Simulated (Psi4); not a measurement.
**C2H4F− (SMILES C[CH-]F) at CCSD(T)/6-31G(d) (density fitting with cc-pvqz-jkfit, spherical functions, sweep point 5)**

What is the vertical ionisation energy of C2H4F− at CCSD(T)/6-31G* (density fitting with cc-pvqz-jkfit, spherical functions, sweep point 5)? 

The calculation is run with Psi4 1.11.

2 further runs of the same task are left out: 2 set aside as unsound or not needed.

## 1. The molecule

The species is C2H4F− (7 atoms), meant as a singlet with charge -1. SMILES: `C[CH-]F`. Geometry: relaxed at GFN2-xTB.

Bond lengths: C1–C2 1.534 Å, C2–F3 1.512 Å, C1–H4 1.112 Å, C1–H5 1.097 Å, C1–H6 1.097 Å, C2–H7 1.137 Å. Angles: C1–C2–F3 104.2°, C1–C2–H7 105.5°, F3–C2–H7 100.0°, C2–C1–H4 116.8°, C2–C1–H5 108.1°, C2–C1–H6 110.3°, H4–C1–H5 107.2°, H4–C1–H6 106.6°, H5–C1–H6 107.5°.

## 2. The energy at CCSD(T)/6-31G(d) (density fitting with cc-pvqz-jkfit, spherical functions, sweep point 5)

Contents of input.inp:

```
memory 1.6 GB

molecule {
  -1 1
  C     -0.93171057     0.68084943    -0.17357134
  C      1.83118241    -0.08934625     0.24328334
  F      1.69701185    -2.11443346     2.25489680
  H     -2.28940320    -0.86377491    -0.60803828
  H     -0.99669825     2.01681021    -1.75833347
  H     -1.66411172     1.66089919     1.50072600
  H      2.35374837    -1.29100420    -1.45896305
  units au
  symmetry c1
}

set {
  puream          true
  scf_type        df
  num_frozen_docc 3
  df_basis_scf    cc-pvqz-jkfit
}

result, w = energy("ccsd(t)/6-31G*", return_wfn=True)
```

Started as:

```sh
$ psi4 input.inp input.out -n 1
```

input.out:

```text
Psi4 1.11 release

   => Loading Basis Set <=

    Name: 6-31G*
    Role: ORBITAL
    Keyword: BASIS

         ---------------------------------------------------------
                                   SCF
                              RHF Reference
                        1 Threads,   1525 MiB Core
         ---------------------------------------------------------

  ==> Geometry <==

    Molecular point group: c1
    Full point group: C1

    Geometry (in Bohr), charge = -1, multiplicity = 1:

       Center              X                  Y                   Z               Mass
    ------------   -----------------  -----------------  -----------------  -----------------
         C           -1.791112019055     1.351446344245    -1.052445342280    12.000000000000
         C            0.971780960945     0.581250664245    -0.635590662280    12.000000000000
         F            0.837610400945    -1.443836545755     1.376022797720    18.998403162730
         H           -3.148804649055    -0.193177995755    -1.486912282280     1.007825032230
         H           -1.856099699055     2.687407124245    -2.637207472280     1.007825032230
         H           -2.523513169055     2.331496104245     0.621851997720     1.007825032230
         H            1.494346920945    -0.620407285755    -2.337837052280     1.007825032230

  Running in c1 symmetry.

  Rotational constants: A =      1.27032  B =      0.30883  C =      0.26842 [cm^-1]
  Rotational constants: A =  38083.09130  B =   9258.45604  C =   8046.93367 [MHz]
  Nuclear repulsion =   69.247302834738335

  Charge       = -1
  Multiplicity = 1
  Electrons    = 26
  Nalpha       = 13
  Nbeta        = 13

  ==> Algorithm <==

  SCF Algorithm Type is DF.
  DIIS enabled.
  MOM disabled.
  Fractional occupation disabled.
  Guess Type is SAD.
  Energy threshold   = 1.00e-08
  Density threshold  = 1.00e-08
  Integral threshold = 1.00e-12

  ==> Primary Basis <==

  Basis Set: 6-31G*
    Blend: 6-31G*
    Number of shells: 26
    Number of basis functions: 50
    Number of Cartesian functions: 53
    Spherical Harmonics?: true
    Max angular momentum: 2

   => Loading Basis Set <=

    Name: CC-PVQZ-JKFIT
    Role: JKFIT
    Keyword: DF_BASIS_SCF

  ==> Integral Setup <==

  DFHelper Memory: AOs need 0.012 GiB; user supplied 1.118 GiB.
  SCF_SUBTYPE=INCORE selected. In-core MEM_DF algorithm will be used.
  Using in-core AOs.

  ==> MemDFJK: Density-Fitted J/K Matrices <==

    J tasked:                   Yes
    K tasked:                   Yes
    wK tasked:                   No
    Memory [MiB]:              1144
    Algorithm:                 Core
    Schwarz Cutoff:           1E-12
    Mask sparsity (%):       0.0800
    Fitting Condition:        1E-10

   => Auxiliary Basis Set <=

  Basis Set: CC-PVQZ-JKFIT
    Blend: CC-PVQZ-JKFIT
    Number of shells: 136
    Number of basis functions: 522
    Number of Cartesian functions: 690
    Spherical Harmonics?: true
    Max angular momentum: 5

  Minimum eigenvalue in the overlap matrix is 8.6027687299E-03.
  Reciprocal condition number of the overlap matrix is 1.8782697640E-03.
    Using symmetric orthogonalization.

  ==> Pre-Iterations <==

  SCF Guess: Superposition of Atomic Densities via on-the-fly atomic UHF (no occupation information).

   -------------------------
    Irrep   Nso     Nmo
   -------------------------
     A         50      50
   -------------------------
    Total      50      50
   -------------------------

  ==> Iterations <==

                           Total Energy        Delta E     RMS |[F,P]|

   @DF-RHF iter SAD:  -176.33323482161160   -1.76333e+02   0.00000e+00
   @DF-RHF iter   1:  -177.27122043472133   -9.37986e-01   8.17503e-03 ADIIS/DIIS
   @DF-RHF iter   2:  -177.35489673676790   -8.36763e-02   3.68125e-03 ADIIS/DIIS
   @DF-RHF iter   3:  -177.36865390300920   -1.37572e-02   5.67586e-04 ADIIS/DIIS
   @DF-RHF iter   4:  -177.36941783429032   -7.63931e-04   2.00176e-04 ADIIS/DIIS
   @DF-RHF iter   5:  -177.36947444894389   -5.66147e-05   5.26036e-05 DIIS
   @DF-RHF iter   6:  -177.36947960981297   -5.16087e-06   9.42147e-06 DIIS
   @DF-RHF iter   7:  -177.36947991639261   -3.06580e-07   2.78891e-06 DIIS
   @DF-RHF iter   8:  -177.36947994388109   -2.74885e-08   1.00650e-06 DIIS
   @DF-RHF iter   9:  -177.36947994759018   -3.70909e-09   2.32744e-07 DIIS
   @DF-RHF iter  10:  -177.36947994788835   -2.98172e-10   6.25940e-08 DIIS
   @DF-RHF iter  11:  -177.36947994791137   -2.30216e-11   1.79633e-08 DIIS
   @DF-RHF iter  12:  -177.36947994791319   -1.81899e-12   4.37294e-09 DIIS
  Energy and wave function converged.

  ==> Post-Iterations <==

    Orbital Energies [Eh]
    ---------------------

    Doubly Occupied:

       1A    -25.956097     2A    -10.997563     3A    -10.968710
       4A     -1.241917     5A     -0.755368     6A     -0.541703
       7A     -0.379064     8A     -0.357789     9A     -0.338791
      10A     -0.316692    11A     -0.284903    12A     -0.210211
      13A     -0.029541

    Virtual:

      14A      0.450920    15A      0.507955    16A      0.514165
      17A      0.542607    18A      0.596499    19A      0.654277
      20A      0.981112    21A      1.000439    22A      1.035798
      23A      1.082802    24A      1.115395    25A      1.192824
      26A      1.327247    27A      1.363467    28A      1.405831
      29A      1.419194    30A      1.457456    31A      1.735126
      32A      1.832500    33A      1.884351    34A      1.908327
      35A      2.023144    36A      2.064966    37A      2.163496
      38A      2.385541    39A      2.440022    40A      2.460990
      41A      2.507864    42A      2.563396    43A      2.599874
      44A      2.720507    45A      2.797600    46A      2.858916
      47A      2.953894    48A      3.066846    49A      3.195326
      50A      3.623588

    Final Occupation by Irrep:
              A
    DOCC [    13 ]
    NA   [    13 ]
    NB   [    13 ]

  @DF-RHF Final Energy:  -177.36947994791319

   => Energetics <=

    Nuclear Repulsion Energy =             69.2473028347383348
    One-Electron Energy =                -388.4768677764033100
    Two-Electron Energy =                 141.8600849937517978
    Total Energy =                       -177.3694799479131916

Computation Completed

Properties will be evaluated at   0.000000,   0.000000,   0.000000 [a0]

Properties computed using the SCF density matrix

 Multipole Moments:

 ------------------------------------------------------------------------------------
     Multipole            Electronic (a.u.)      Nuclear  (a.u.)        Total (a.u.)
 ------------------------------------------------------------------------------------

 L = 1.  Multiply by 2.5417464519 to convert [e a0] to [Debye]
 Dipole X            :          2.5575985           -3.4115633           -0.8539648
 Dipole Y            :         -2.9859544            2.8069711           -0.1789833
 Dipole Z            :          3.4685776           -3.5841157           -0.1155380
 Magnitude           :                                                    0.8801363

 ------------------------------------------------------------------------------------

	total time  =          2 seconds =       0.03 minutes
 MINTS: Wrapper to libmints.

   Calculation information:
      Number of threads:                 1
      Number of atoms:                   7
      Number of AO shells:              26
      Number of SO shells:              26
      Number of primitives:             61
      Number of atomic orbitals:        53
      Number of basis functions:        50

      Number of irreps:                  1
      Integral cutoff                 1.00e-12
      Number of functions per irrep: [  50 ]

 OEINTS: Overlap, kinetic, potential, dipole, and quadrupole integrals
         stored in file 35.

      Computing two-electron integrals...done
      Computed 795556 non-zero two-electron integrals.
        Stored in file 33.

	Wfn Parameters:
	--------------------
	Wavefunction         = CCSD_T
	Number of irreps     = 1
	Number of MOs        = 50
	Number of active MOs = 47
	AO-Basis             = NONE
	Semicanonical        = false
	Reference            = RHF
	Print Level          = 1

	IRREP	# MOs	# FZDC	# DOCC	# SOCC	# VIRT	# FZVR
	-----	-----	------	------	------	------	------
	 A	   50	    3	    10	    0	    37	    0
	Transforming integrals...
	IWL integrals will be deleted.
	(OO|OO)...
	Presorting SO-basis two-electron integrals.
	Sorting File: SO Ints (nn|nn) nbuckets = 1
	Constructing frozen core operators
	Starting first half-transformation.
	Sorting half-transformed integrals.
	First half integral transformation complete.
	Starting second half-transformation.
	Two-electron integral transformation complete.
	(OO|OV)...
	Starting second half-transformation.
	Two-electron integral transformation complete.
	(OO|VV)...
	Starting second half-transformation.
	Two-electron integral transformation complete.
	(OV|OO)...
	Starting first half-transformation.
	Sorting half-transformed integrals.
	First half integral transformation complete.
	Starting second half-transformation.
	Two-electron integral transformation complete.
	(OV|OV)...
	Starting second half-transformation.
	Two-electron integral transformation complete.
	(OV|VV)...
	Starting second half-transformation.
	Two-electron integral transformation complete.
	(VV|OO)...
	Starting first half-transformation.
	Sorting half-transformed integrals.
	First half integral transformation complete.
	Starting second half-transformation.
	Two-electron integral transformation complete.
	(VV|OV)...
	Starting second half-transformation.
	Two-electron integral transformation complete.
	(VV|VV)...
	Starting second half-transformation.
	Two-electron integral transformation complete.
	Frozen core energy     =   -169.28328836917586

	Size of irrep 0 of <ab|cd> integrals:      1.874 (MW) /     14.993 (MB)
	Total:                                     1.874 (MW) /     14.993 (MB)

	Size of irrep 0 of <ia|bc> integrals:      0.507 (MW) /      4.052 (MB)
	Total:                                     0.507 (MW) /      4.052 (MB)

	Size of irrep 0 of tijab amplitudes:       0.137 (MW) /      1.095 (MB)
	Total:                                     0.137 (MW) /      1.095 (MB)

	Nuclear Rep. energy          =     69.24730283473833
	SCF energy                   =   -177.36947994791319
	One-electron energy          =   -145.75503163661415
	Two-electron energy          =     68.42153265724829
	Reference energy             =   -177.36948451380340

	total time  =          1 seconds =       0.02 minutes
            **************************
            *                        *
            *        CCENERGY        *
            *                        *
            **************************

    Nuclear Rep. energy (wfn)     =   69.247302834738335
    SCF energy          (wfn)     = -177.369479947913192
    Reference energy    (file100) = -177.369484513803400

    Input parameters:
    -----------------
    Wave function   =     CCSD_T
    Reference wfn   =     RHF
    Brueckner       =     No
    Memory (Mbytes) =     1600.0
    Maxiter         =     50
    R_Convergence   =     1.0e-07
    E_Convergence   =     1.0e-06
    Restart         =     Yes
    DIIS            =     Yes
    AO Basis        =     NONE
    ABCD            =     NEW
    Cache Level     =     2
    Cache Type      =     LOW
    Print Level     =     1
    Num. of threads =     1
    # Amps to Print =     10
    Print MP2 Amps? =     No
    Analyze T2 Amps =     No
    Print Pair Ener =     No
    Local CC        =     No
    SCS-MP2         =     False
    SCSN-MP2        =     False
    SCS-CCSD        =     False

MP2 correlation energy -0.4313921062061563
                Solving CC Amplitude Equations
                ------------------------------
  Iter             Energy              RMS        T1Diag      D1Diag    New D1Diag    D2Diag
  ----     ---------------------    ---------   ----------  ----------  ----------   --------
     0        -0.431392106206156    0.000e+00    0.000000    0.000000    0.000000    0.121730
     1        -0.446474292076144    6.479e-02    0.009647    0.028768    0.028768    0.132108
     2        -0.458618606566846    2.176e-02    0.009504    0.027719    0.027719    0.139864
     3        -0.461302102529197    9.391e-03    0.010941    0.032551    0.032551    0.143324
     4        -0.461294111376603    2.250e-03    0.011150    0.033409    0.033409    0.143999
     5        -0.461303734890624    1.003e-03    0.011247    0.033681    0.033681    0.144226
     6        -0.461308465275226    3.788e-04    0.011296    0.033826    0.033826    0.144295
     7        -0.461303431157483    1.505e-04    0.011311    0.033845    0.033845    0.144307
     8        -0.461302266258063    5.655e-05    0.011315    0.033838    0.033838    0.144309
     9        -0.461303525834534    2.144e-05    0.011316    0.033833    0.033833    0.144310
    10        -0.461302943541098    8.213e-06    0.011316    0.033830    0.033830    0.144310
    11        -0.461302969080491    3.112e-06    0.011315    0.033829    0.033829    0.144310
    12        -0.461302882066842    1.426e-06    0.011316    0.033829    0.033829    0.144310
    13        -0.461302887889080    5.947e-07    0.011315    0.033829    0.033829    0.144310
    14        -0.461302887680827    2.402e-07    0.011315    0.033829    0.033829    0.144310
    15        -0.461302890091924    9.949e-08    0.011315    0.033829    0.033829    0.144310

    Iterations converged.

    Largest TIA Amplitudes:
              5   4         0.0170097314
              7   4         0.0132900693
              9   3         0.0112222029
              3   1        -0.0107010267
              3   4         0.0106035747
              2   4         0.0097178084
              9   0         0.0096978753
              5   0        -0.0084366000
              9   2        -0.0083586546
              6   3         0.0081550086

    Largest TIjAb Amplitudes:
      9   9   4   4        -0.0385494428
      9   9  10  10        -0.0341468305
      9   9   5   5        -0.0253086447
      7   7   4   4        -0.0243629578
      8   8   5   5        -0.0227798380
      9   9   3   3        -0.0220657052
      7   7   1   1        -0.0216654401
      5   5  19  19        -0.0192978718
      5   5   4   4        -0.0184620705
      2   2   4   4        -0.0177373131

    SCF energy       (wfn)                    = -177.369479947913192
    Reference energy (file100)                = -177.369484513803400

    Opposite-spin MP2 correlation energy      =   -0.324061742541066
    Same-spin MP2 correlation energy          =   -0.107330363665090
    Singles MP2 correlation energy            =   -0.000000000000000
    MP2 correlation energy                    =   -0.431392106206156
      * MP2 total energy                      = -177.800876620009547

    Opposite-spin CCSD correlation energy     =   -0.363768254989392
    Same-spin CCSD correlation energy         =   -0.097534635102533
    Singles CCSD correlation energy           =    0.000000000000000
    CCSD correlation energy                   =   -0.461302890091924
      * CCSD total energy                     = -177.830787403895329

            **************************
            *                        *
            *        CCTRIPLES       *
            *                        *
            **************************

    Wave function   =    CCSD_T
    Reference wfn   =      RHF

    Nuclear Rep. energy (wfn)                =   69.247302834738335
    SCF energy          (wfn)                = -177.369479947913192
    Reference energy    (file100)            = -177.369484513803400
    CCSD energy         (file100)            =   -0.461302890091924
    Total CCSD energy   (file100)            = -177.830787403895329

    Number of ijk index combinations:              220
    Approx. words needed per explicit thread:          202612
    Number of threads for explicit ijk threading:    1

    MKL num_threads set to 1 for explicit threading.

    (T) energy                                =   -0.010978240679540
      * CCSD(T) total energy                  = -177.841765644574878

    Psi4 run time: 0:00:08.38
```

Wall time 11 s (1 thread of Intel Xeon Platinum 8488C (Sapphire Rapids), shared host); peak memory 0.23 GiB.

[end of part 1 of 2]
